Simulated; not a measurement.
**UCCSD/aug-cc-pVDZ run of C2H5Si (SMILES C=C[SiH2])**

What is the vertical doublet–quartet gap of C2H5Si at UCCSD/aug-cc-pVDZ? 

The calculation is run with an electronic-structure code.

25 further runs of the same task are left out: 25 set aside as unsound or not needed.

### Step 1. The structure to begin with

C2H5Si has 8 atoms, charge 0, and is taken as a doublet. As SMILES, `C=C[SiH2]`. Geometry: relaxed at PBE0-D4/def2-TZVP.

Bond lengths: C1–C2 1.338 Å, C2–Si3 1.837 Å, C1–H4 1.086 Å, C1–H5 1.086 Å, C2–H6 1.089 Å, Si3–H7 1.487 Å, Si3–H8 1.487 Å. Angles: C1–C2–Si3 124.1°, C1–C2–H6 118.0°, Si3–C2–H6 117.8°, C2–C1–H4 121.8°, C2–C1–H5 122.0°, C2–Si3–H7 112.1°, C2–Si3–H8 113.3°, H4–C1–H5 116.2°, H7–Si3–H8 112.2°.

### Step 2. A single-point energy at UCCSD/aug-cc-pVDZ

molecule.yaml reads:

```yaml
basis:
  gaussian:
    orbitals: aug-cc-pVDZ
crystal:
  periodic: [false, false, false]
  atoms:
    - symbol: C
      position_ang: [-0.408600, 0.930200, -0.877900]
    - symbol: C
      position_ang: [-0.357700, 0.348900, 0.326600]
    - symbol: Si
      position_ang: [0.886400, -0.913500, 0.807600]
    - symbol: H
      position_ang: [0.266200, 0.644900, -1.679900]
    - symbol: H
      position_ang: [-1.129000, 1.708400, -1.111700]
    - symbol: H
      position_ang: [-1.056700, 0.689200, 1.089200]
    - symbol: H
      position_ang: [1.531500, -1.544100, -0.375100]
    - symbol: H
      position_ang: [0.360000, -1.921200, 1.765400]
magnetization:
  spin_polarized: true
  initial_magnetization: 1
correlation:
  method: ccsd
  frozen_orbitals: {C: 1, H: 0, Si: 5}
accuracy: high
scf:
  omitted_lower_state_checks: [cluster_reference, increment]
```

On the command line:

```sh
$ dft run molecule.yaml --threads 1 --pin off --max-ram 3480MiB --events-out events.jsonl --progress --plain --runs-dir runs
```

The program printed:

```text
Warning: RAYON_NUM_THREADS=1 ignored (pool sized by the plan → 1); use --threads N
Functional definition: HF
  name "HF"
  exchange = exact_x
  correlation = 0
these checks for a lower state are left out or cut short: cluster_reference, increment
2333 factors; integrals over basis functions are off by at most 3.9e-9 eV
mean field evaluation 1: about -9996.5116 eV, gradient 2.4e1 eV
mean field evaluation 2: about -9996.5503 eV, gradient 2.4e1 eV
mean field evaluation 4: about -10000.5772 eV, gradient 3.0e0 eV
mean field evaluation 8: about -10000.8159 eV, gradient 3.6e-1 eV
mean field evaluation 16: about -10000.8333 eV, gradient 1.0e-4 eV
mean field -10000.83331959 eV, -367.5238456865 hartree, gradient 1.6e-8 eV, S^2 0.895376; 0 other end points of the search recorded, 0 dependent functions left out
7 core orbitals not correlated: weight in the atoms' cores, before any rotation towards them, 1.000 or more for the frozen orbitals, at most 0.000 for the correlated occupied ones
reference -10000.83331959 eV, -367.5238456865 hartree; 9, 8 occupied and 102, 103 virtual orbitals, 2333 factors
second order -9.72708345 eV of doubles, -0.00000000 eV of singles
cycle   1  -10.55731235 eV  change   -8.3e-1 eV  update   9.2e-2
cycle   2  -10.99782521 eV  change   -4.4e-1 eV  update   4.0e-2
cycle   3  -11.09246532 eV  change   -9.5e-2 eV  update   2.4e-2
cycle   4  -11.10653095 eV  change   -1.4e-2 eV  update   1.4e-2
cycle   5  -11.11066743 eV  change   -4.1e-3 eV  update   4.9e-3
cycle   6  -11.11274750 eV  change   -2.1e-3 eV  update   2.2e-3
cycle   7  -11.11363823 eV  change   -8.9e-4 eV  update   9.4e-4
cycle   8  -11.11371109 eV  change   -7.3e-5 eV  update   4.5e-4
cycle   9  -11.11371877 eV  change   -7.7e-6 eV  update   2.4e-4
cycle  10  -11.11378567 eV  change   -6.7e-5 eV  update   9.6e-5
cycle  11  -11.11380150 eV  change   -1.6e-5 eV  update   4.1e-5
cycle  12  -11.11379293 eV  change    8.6e-6 eV  update   1.8e-5
cycle  13  -11.11378447 eV  change    8.5e-6 eV  update   7.4e-6
cycle  14  -11.11377953 eV  change    4.9e-6 eV  update   2.8e-6
cycle  15  -11.11377825 eV  change    1.3e-6 eV  update   1.1e-6
cycle  16  -11.11377781 eV  change    4.4e-7 eV  update   5.0e-7
cycle  17  -11.11377756 eV  change    2.6e-7 eV  update   2.4e-7
cycle  18  -11.11377748 eV  change    8.0e-8 eV  update   1.2e-7
cycle  19  -11.11377743 eV  change    4.8e-8 eV  update   5.8e-8
cycle  20  -11.11377740 eV  change    3.3e-8 eV  update   3.4e-8
cycle  21  -11.11377746 eV  change   -6.6e-8 eV  update   8.8e-8
cycle  22  -11.11377745 eV  change    7.0e-9 eV  update   2.1e-8
cycle  23  -11.11377745 eV  change    7.2e-9 eV  update   7.1e-9
cycle  24  -11.11377744 eV  change    6.2e-9 eV  update   2.9e-9
cycle  25  -11.11377744 eV  change    3.3e-9 eV  update   1.1e-9
cycle  26  -11.11377744 eV  change    1.3e-9 eV  update  4.7e-10
Total energy: -10011.94709702 eV, -367.9322694741 hartree
Checks for a lower state left out: cluster_reference, increment
```

It took 98 s on 1 thread of Arm Neoverse V2, shared host; peak memory 2.4 GiB.

### Step 3. The quartet, same level

run.yaml reads:

```yaml
crystal:
  periodic: [false, false, false]
  atoms:
    - {symbol: C, position_ang: [-0.408600, 0.930200, -0.877900]}
    - {symbol: C, position_ang: [-0.357700, 0.348900, 0.326600]}
    - {symbol: Si, position_ang: [0.886400, -0.913500, 0.807600]}
    - {symbol: H, position_ang: [0.266200, 0.644900, -1.679900]}
    - {symbol: H, position_ang: [-1.129000, 1.708400, -1.111700]}
    - {symbol: H, position_ang: [-1.056700, 0.689200, 1.089200]}
    - {symbol: H, position_ang: [1.531500, -1.544100, -0.375100]}
    - {symbol: H, position_ang: [0.360000, -1.921200, 1.765400]}
basis:
  gaussian: {orbitals: aug-cc-pVDZ}
magnetization: {spin_polarized: true, initial_magnetization: 3}
correlation: {method: ccsd, frozen_orbitals: {C: 1, H: 0, Si: 5}}
accuracy: high
scf: {omitted_lower_state_checks: [cluster_reference, increment]}
```

On the command line:

```sh
$ dft run run.yaml --threads 1 --pin off --max-ram 3480MiB --events-out events.jsonl --progress --plain --runs-dir runs
```

The program printed:

```text
Warning: RAYON_NUM_THREADS=1 ignored (pool sized by the plan → 1); use --threads N
Functional definition: HF
  name "HF"
  exchange = exact_x
  correlation = 0
these checks for a lower state are left out or cut short: cluster_reference, increment
2333 factors; integrals over basis functions are off by at most 3.9e-9 eV
mean field evaluation 1: about -9990.6526 eV, gradient 2.3e1 eV
mean field evaluation 2: about -9990.6920 eV, gradient 2.3e1 eV
mean field evaluation 4: about -9995.0309 eV, gradient 4.3e0 eV
mean field evaluation 8: about -9997.1482 eV, gradient 1.2e0 eV
mean field evaluation 16: about -9997.2017 eV, gradient 2.7e-8 eV
mean field evaluation 32: about -9993.5665 eV, gradient 4.1e0 eV
mean field -9997.20166584 eV, -367.3903848730 hartree, gradient 3.1e-8 eV, S^2 3.771823; 2 other end points of the search recorded, 0 dependent functions left out
7 core orbitals not correlated: weight in the atoms' cores, before any rotation towards them, 1.000 or more for the frozen orbitals, at most 0.000 for the correlated occupied ones
reference -9997.20166584 eV, -367.3903848730 hartree; 10, 7 occupied and 101, 104 virtual orbitals, 2333 factors
second order -8.64030236 eV of doubles, -0.00000000 eV of singles
cycle   1  -9.66973840 eV  change    -1.0e0 eV  update   7.4e-2
cycle   2  -10.03803810 eV  change   -3.7e-1 eV  update   2.7e-2
cycle   3  -10.07370235 eV  change   -3.6e-2 eV  update   1.0e-2
cycle   4  -10.07223937 eV  change    1.5e-3 eV  update   4.7e-3
cycle   5  -10.07291334 eV  change   -6.7e-4 eV  update   2.2e-3
cycle   6  -10.07358137 eV  change   -6.7e-4 eV  update   1.2e-3
cycle   7  -10.07380370 eV  change   -2.2e-4 eV  update   7.9e-4
cycle   8  -10.07394114 eV  change   -1.4e-4 eV  update   4.8e-4
cycle   9  -10.07386764 eV  change    7.3e-5 eV  update   2.8e-4
cycle  10  -10.07386245 eV  change    5.2e-6 eV  update   1.4e-4
cycle  11  -10.07388732 eV  change   -2.5e-5 eV  update   6.9e-5
cycle  12  -10.07387150 eV  change    1.6e-5 eV  update   3.2e-5
cycle  13  -10.07386638 eV  change    5.1e-6 eV  update   1.7e-5
cycle  14  -10.07385586 eV  change    1.1e-5 eV  update   8.5e-6
cycle  15  -10.07385318 eV  change    2.7e-6 eV  update   4.3e-6
cycle  16  -10.07385341 eV  change   -2.3e-7 eV  update   2.2e-6
cycle  17  -10.07385352 eV  change   -1.1e-7 eV  update   1.1e-6
cycle  18  -10.07385326 eV  change    2.6e-7 eV  update   5.5e-7
cycle  19  -10.07385301 eV  change    2.5e-7 eV  update   3.1e-7
cycle  20  -10.07385294 eV  change    7.2e-8 eV  update   1.8e-7
cycle  21  -10.07385293 eV  change    6.4e-9 eV  update   1.2e-7
cycle  22  -10.07385293 eV  change    7.0e-9 eV  update   8.7e-8
cycle  23  -10.07385293 eV  change   -8.6e-9 eV  update   6.1e-8
cycle  24  -10.07385294 eV  change   -1.1e-9 eV  update   4.5e-8
cycle  25  -10.07385293 eV  change    6.8e-9 eV  update   3.4e-8
cycle  26  -10.07385293 eV  change   8.1e-10 eV  update   2.6e-8
cycle  27  -10.07385296 eV  change   -3.4e-8 eV  update   7.6e-8
cycle  28  -10.07385297 eV  change   -4.3e-9 eV  update   1.9e-8
cycle  29  -10.07385297 eV  change  -5.6e-10 eV  update   7.4e-9
cycle  30  -10.07385297 eV  change   3.5e-10 eV  update   3.8e-9
cycle  31  -10.07385297 eV  change   4.2e-10 eV  update   1.8e-9
Total energy: -10007.27551881 eV, -367.7605921412 hartree
Checks for a lower state left out: cluster_reference, increment
```

Run time: 1.8 min. Hardware: 1 thread of Arm Neoverse V2, shared host; peak memory 2.4 GiB.

### Step 4. Outcome

Level: UCCSD/aug-cc-pVDZ, 7 core orbitals frozen.

```
                                            quantity          value
                               doublet: total energy  -367.93227 Eh
doublet: correlation energy (7 core orbitals frozen)     -408.4 mEh
          doublet: ⟨S²⟩ of the reference determinant          0.895
                              doublet: T1 diagnostic          0.031
                               quartet: total energy  -367.76059 Eh
quartet: correlation energy (7 core orbitals frozen)     -370.2 mEh
          quartet: ⟨S²⟩ of the reference determinant          3.772
                              quartet: T1 diagnostic          0.014
    vertical energy of the quartet above the doublet       4.672 eV
```

**Reading.** At this shape the quartet lies 4.67 eV (108 kcal/mol) above the doublet. ⟨S²⟩ (doublet) is 0.90 where a pure doublet has 0.75: the reference is spin-contaminated.
